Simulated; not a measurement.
Solid ammonia, treated with PBEsol (plane waves, PAW).

Settings: plane-wave cutoff 520 eV, 8×8×8 k mesh, Fermi–Dirac smearing 0.01 eV, scalar-relativistic PAW data made under PBE.

Computed at the level's own relaxed cell.

Estimate the equilibrium volume per atom, bulk modulus B0, equilibrium lattice constant a and band gap that the calculation returns.


- equilibrium volume per atom = 7.63 Å³/atom
- bulk modulus B0 = 9.14 GPa
- equilibrium lattice constant a = 4.966 Å
- band gap = 4.38 eV (direct)

Note: the cell comes from a level without a dispersion term, which matters for the spacing of layers, chains or molecules; the bulk modulus comes from volumes at which shape and atoms were relaxed.

Static lattice: no zero-point or thermal effects.

It cost roughly 12 core-minutes of CPU time.

The program is a code for electronic structure.
